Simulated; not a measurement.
The first iterations of a band of C$_{5}$H$_{8}$O (14 atoms, charge 0, multiplicity 1).

Level of theory: RKS PBE0-D4/6-31G.

| Quantity | Value |
| --- | --- |
| movable images | 5 |
| climbing image | yes |
| spring | 5.0 eV/Å² |
| optimiser | quadratic models (default) |
| start path | through a guess of the saddle point |
| force threshold | 0.03 eV/Å |
| iteration limit | 54 |
| end points | relaxed |

Image 0:

```xyz
14
Properties=species:S:1:pos:R:3
C -1.180 -1.506 2.089
C -0.513 -1.100 0.861
C 0.044 -0.777 -0.168
C 0.732 -0.347 -1.384
O 1.483 0.880 -1.228
C 0.655 2.022 -0.934
H -0.523 -2.116 2.719
H -2.079 -2.096 1.877
H -1.489 -0.636 2.679
H 1.476 -1.087 -1.691
H 0.006 -0.235 -2.206
H 0.124 1.897 0.017
H -0.080 2.198 -1.733
H 1.331 2.874 -0.868
```

Image 6:

```xyz
14
Properties=species:S:1:pos:R:3
C -1.179 -1.505 2.088
C -0.498 -1.103 0.867
C 0.071 -0.780 -0.156
C 0.771 -0.348 -1.363
O 1.482 0.902 -1.212
C 0.615 2.023 -0.952
H -0.639 -2.308 2.602
H -2.193 -1.866 1.881
H -1.265 -0.666 2.787
H 1.541 -1.070 -1.647
H 0.059 -0.268 -2.201
H 0.070 1.899 -0.008
H -0.111 2.163 -1.767
H 1.263 2.898 -0.890
```

| iteration | highest image above the first end (eV) | largest band force component (eV/Å) |
| --- | --- | --- |
| 1 | 4.222 | 5.749 |
| 2 | 2.328 | 3.403 |
| 3 | 1.247 | 2.778 |
| 4 | 0.517 | 2.640 |
| 5 | 0.126 | 0.926 |
| 6 | 0.031 | 0.257 |
| 7 | 0.020 | 0.217 |

Problem. Does the band converge within its limit, and where does its top end?

Solution. The run converged. It ended after 23 iterations with the highest image 0.000 eV above the first end. The highest image is an end point: on this band no image between the ends rises above it. Limits of this set-up: no polarisation functions.

The run took 14 min on 1 thread of Arm Neoverse N1, with other jobs on the host, peak memory 0.18 GiB.
